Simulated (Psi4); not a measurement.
**CH4Si (SMILES C[SiH]): wB97X-V/def2-TZVP**

What is the vertical singlet–triplet gap of CH4Si at wB97X-V/def2-TZVP? 

The calculation is run with Psi4 1.11.

1 further run of the same task is left out (set aside as unsound or not needed).

**1. The molecule**

CH4Si has 6 atoms, charge 0, and is taken as a singlet. SMILES: `C[SiH]`. The coordinates come from a PBE0-D4/def2-TZVP relaxation.

Bond lengths: C1–Si2 1.892 Å, C1–H3 1.098 Å, C1–H4 1.091 Å, C1–H5 1.098 Å, Si2–H6 1.531 Å. Angles: C1–Si2–H6 94.2°, Si2–C1–H3 109.7°, Si2–C1–H4 113.8°, Si2–C1–H5 109.5°, H3–C1–H4 109.0°, H3–C1–H5 105.5°, H4–C1–H5 109.0°.

**2. A single-point energy at wB97X-V/def2-TZVP**

run.py

```python
import psi4

psi4.set_memory('2200 MB')
psi4.set_num_threads(1)
psi4.core.set_output_file('psi4.out', False)

geom = psi4.geometry("""
C     -0.093500    -0.366000    -0.370300
Si     0.917300     0.209800     1.122300
H     -1.156900    -0.410100    -0.102200
H      0.215000    -1.335600    -0.763000
H     -0.024000     0.382000    -1.170800
H      0.142200     1.520000     1.284000
symmetry c1
no_reorient
no_com
""")

psi4.set_options(dict(puream=True, e_convergence=1e-09, d_convergence=1e-08, scf_type='pk', dft_radial_points=99, dft_spherical_points=590))

energy_value, wavefunction = psi4.energy("wb97x-v/def2-TZVP", molecule=geom, return_wfn=True)
print(f'wb97x-v/def2-TZVP energy: {energy_value:.10f} Eh')
```

Started as:

```
$ python run.py
```

psi4.out:

```text
[...]
  Running in c1 symmetry.
[...]
  Nuclear repulsion =   48.603693658180966
[...]
  Multiplicity = 1
[...]
  Nalpha       = 12
  Nbeta        = 12
[...]
    Number of basis functions: 92
[...]
   @RKS iter   1:  -329.76276687361968   -5.44389e-01   5.96270e-03 ADIIS/DIIS
[...]
   @RKS iter  10:  -329.89724899634734   -2.67733e-11   8.36063e-09 DIIS
[...]
    Orbital Energies [Eh]
    ---------------------
    Doubly Occupied:
       1A    -66.141785     2A    -10.253828     3A     -5.389244
       4A     -3.745575     5A     -3.736394     6A     -3.732867
       7A     -0.831689     8A     -0.589741     9A     -0.518792
      10A     -0.513126    11A     -0.412566    12A     -0.314364
[...]
  @RKS Final Energy:  -329.89724899634734
   => Energetics <=
    Nuclear Repulsion Energy =             48.6036936581809655
    One-Electron Energy =                -551.0354001858096353
    Two-Electron Energy =                 192.6247644424694556
    DFT Exchange-Correlation Energy =     -20.1892704151281066
    Empirical Dispersion Energy =           0.0000000000000000
    VV10 Nonlocal Energy =                  0.0989635039399081
    Total Energy =                       -329.8972489963474573
[...]
 Multipole Moments:
 ------------------------------------------------------------------------------------
     Multipole            Electronic (a.u.)      Nuclear  (a.u.)        Total (a.u.)
 ------------------------------------------------------------------------------------
 L = 1.  Multiply by 2.5417464519 to convert [e a0] to [Debye]
 Dipole X            :        -21.9384474           21.6515371           -0.2869103
 Dipole Y            :         -1.7469795            1.6960292           -0.0509503
 Dipole Z            :        -24.4119422           24.0720873           -0.3398549
 Magnitude           :                                                    0.4476772
[...]
```

On the terminal:

```text
wb97x-v/def2-TZVP energy: -329.8972489963 Eh
```

Run time: 70 s. Hardware: 1 thread of AMD EPYC 7R43 (Zen 3), shared host; peak memory 1.2 GiB.

**3. The triplet, same level**

input.json

```json
{
  "schema_name": "qcschema_input",
  "schema_version": 1,
  "molecule": {
    "schema_name": "qcschema_molecule",
    "schema_version": 2,
    "symbols": ["C", "Si", "H", "H", "H", "H"],
    "geometry": [-0.17668939, -0.69163976, -0.69976558, 1.73344577, 0.39646454, 2.12083963, -2.18622415, -0.77497668, -0.19313001, 0.40629112, -2.52391821, -1.44186103, -0.04535343, 0.72187538, -2.21249135, 0.26871905, 2.87238371, 2.42640834],
    "molecular_charge": 0,
    "molecular_multiplicity": 3,
    "fix_symmetry": "c1"
  },
  "driver": "energy",
  "model": {
    "method": "wb97x-v",
    "basis": "def2-TZVP"
  },
  "keywords": {
    "reference": "uks",
    "puream": true,
    "e_convergence": 1e-09,
    "d_convergence": 1e-08,
    "scf_type": "pk",
    "dft_radial_points": 99,
    "dft_spherical_points": 590,
    "maxiter": 100
  }
}
```

Started as:

```
$ psi4 --qcschema input.json -n 1 --memory 2200MB
```

stdout:

```text
[...]
  Running in c1 symmetry.
[...]
  Nuclear repulsion =   48.603693730984361
[...]
  Multiplicity = 3
[...]
  Nalpha       = 13
  Nbeta        = 11
[...]
    Number of basis functions: 92
[...]
   @UKS iter   1:  -329.70089048272621   -4.82512e-01   6.00800e-03 DIIS/ADIIS
[...]
   @UKS iter  13:  -329.84638266195719   -9.94760e-12   7.49296e-09 DIIS
[...]
   @S^2 Observed:                2.001952770E+00
[...]
    Orbital Energies [Eh]
    ---------------------
    Alpha Occupied:
       1A    -66.145680     2A    -10.266575     3A     -5.394880
       4A     -3.747327     5A     -3.746731     6A     -3.742291
       7A     -0.837922     8A     -0.616001     9A     -0.527118
      10A     -0.518391    11A     -0.423275    12A     -0.366475
      13A     -0.265368
    Alpha Virtual:
      14A      0.081321    15A      0.129876    16A      0.158905
      17A      0.176714    18A      0.181987    19A      0.257531
      20A      0.266284    21A      0.268481    22A      0.282832
      23A      0.288577    24A      0.289220    25A      0.303264
[...]
  @UKS Final Energy:  -329.84638266195719
   => Energetics <=
    Nuclear Repulsion Energy =             48.6036937309843609
    One-Electron Energy =                -550.8852801304501554
    Two-Electron Energy =                 192.5145670280291483
    DFT Exchange-Correlation Energy =     -20.1779870119469287
    Empirical Dispersion Energy =           0.0000000000000000
    VV10 Nonlocal Energy =                  0.0986237214264128
    Total Energy =                       -329.8463826619571932
[...]
 Multipole Moments:
 ------------------------------------------------------------------------------------
     Multipole            Electronic (a.u.)      Nuclear  (a.u.)        Total (a.u.)
 ------------------------------------------------------------------------------------
 L = 1.  Multiply by 2.5417464519 to convert [e a0] to [Debye]
 Dipole X            :          2.7407130           -2.7843295           -0.0436165
 Dipole Y            :         -0.2269815            0.0109674           -0.2160141
 Dipole Z            :          2.7173651           -2.9256978           -0.2083327
 Magnitude           :                                                    0.3032606
[...]
```

The result, in JSON:

```text
{
 "driver": "energy",
 "model": {
  "method": "wb97x-v",
  "basis": "def2-TZVP"
 },
 "success": true,
 "return_result": -329.8463826619572,
 "properties": {
  "calcinfo_nbasis": 92,
  "calcinfo_nmo": 92,
  "calcinfo_nalpha": 13,
  "calcinfo_nbeta": 11,
  "calcinfo_natom": 6,
  "nuclear_repulsion_energy": 48.60369373098436,
  "return_energy": -329.8463826619572,
  "scf_one_electron_energy": -550.8852801304502,
  "scf_two_electron_energy": 192.51456702802915,
  "scf_vv10_energy": 0.09862372142641282,
  "scf_xc_energy": -20.17798701194693,
  "scf_dipole_moment": [-0.043616492399404905, -0.2160141058616991, -0.2083327052170061],
  "scf_total_energy": -329.8463826619572,
  "scf_iterations": 13
 }
}
```

It took 95 s on 1 thread of AMD EPYC 7R43 (Zen 3), shared host; peak memory 1.2 GiB.

**4. Summary of results**

Level: wB97X-V/def2-TZVP.

| quantity | value |
| --- | --- |
| singlet: total energy | -329.89725 Eh |
| singlet: dipole moment | 1.14 D |
| singlet: HOMO energy | -8.55 eV |
| singlet: LUMO energy | -0.39 eV |
| singlet: HOMO–LUMO gap | 8.17 eV |
| triplet: total energy | -329.84638 Eh |
| triplet: dipole moment | 0.77 D |
| triplet: HOMO energy (highest over α and β) | -7.22 eV |
| triplet: LUMO energy (lowest over α and β) | -1.81 eV |
| triplet: ⟨S²⟩ | 2.002 |
| vertical energy of the triplet above the singlet | 1.384 eV |

What this shows: At this shape the triplet lies 1.38 eV (134 kJ/mol) above the singlet.
